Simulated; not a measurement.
Input:

Input:
```yaml
crystal:
  periodic: [false, false, false]
  atoms:
    - {symbol: C, position_ang: [-0.01442195, -0.00446951, -0.43817359]}
    - {symbol: C, position_ang: [-0.01485181, 0.00223524, 1.03902972]}
    - {symbol: F, position_ang: [-0.02307953, 1.23865168, -0.92622591]}
    - {symbol: F, position_ang: [1.06911815, -0.62186352, -0.91654457]}
    - {symbol: F, position_ang: [-1.08844477, -0.63702415, -0.91789142]}
    - {symbol: N, position_ang: [-0.01482680, 0.00735323, 2.17746971]}
basis:
  gaussian:
    orbitals: def2-TZVP
hamiltonian:
  xc: b3lyp
  dispersion: d3bj
relax: {f_tol: 0.002, max_steps: 150}
```

### Question
Which total energy does the run end on?

### Answer
-430.64961 Eh (B3LYP-D3(BJ)/def2-TZVP). The basis has 186 functions. The run takes very roughly 50 core-seconds.
